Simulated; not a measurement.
BaP₂: from a trial structure to a relaxed crystal

Theory: DFT PBE, scalar-relativistic, plane waves, PAW. Cutoff 420 eV, Γ-centred k mesh, Gaussian smearing, no spin polarisation in the final step.

BaP₂ was placed on the sites of a reported YCu2 cell (Imma, No. 74), with Ba in place of Y, P in place of Cu, at a guessed volume.

```
CELL_PARAMETERS angstrom
-2.52168 4.03364 4.27480
2.52168 -4.03364 4.27480
2.52168 4.03364 -4.27480
ATOMIC_POSITIONS crystal
Ba 0.79600 0.54600 0.25000
Ba 0.20400 0.45400 0.75000
P 0.21400 0.16200 0.05200
P 0.61000 0.16200 0.44800
P 0.78600 0.83800 0.94800
P 0.39000 0.83800 0.55200
```

Cell and atoms relax at zero pressure; the relaxation can't lower the symmetry of the start. After a coarse first stage the cell is made exact in the group found at 0.06 Å.

Energies over the elements count from the elements' standard structures at the same level, with no empirical corrections.

(1) Which crystal results?

(2) What are its volume, energy, density and gap?

Results:

(1) It ends in Cmmm (No. 65). Conventional cell: a = 4.814 Å, b = 7.329 Å, c = 4.445 Å. Ba is coordinated by 12 P at 3.43–3.44 Å; around P lie 1 P at 2.11 Å.

Space group Cmmm (No. 65). a = 4.814 Å, b = 7.329 Å, c = 4.445 Å, α = 90.00°, β = 90.00°, γ = 90.00°
```tsv
atom	site	symmetry	x	y	z
Ba	2c	mmm	0.5000	0.0000	0.5000
P	4i	m2m	0.5000	0.3558	0.0000
```

(2) The volume per atom is 26.14 Å³, the density is 4.22 g/cm³ and the energy over the elements is -0.75 eV/atom. The gap on the 12×12×10 mesh is 0 eV (a metal).

The final run used a 12×12×10 mesh on its 3-atom cell and 0.10 eV smearing. The k mesh leaves about 4 meV/atom of noise in metals. Symmetry constrained the relaxation, so the result can be a saddle point.

Cost: 3 runs of about 2.7 core-minutes in all, on Arm Neoverse V1 (shared hosts).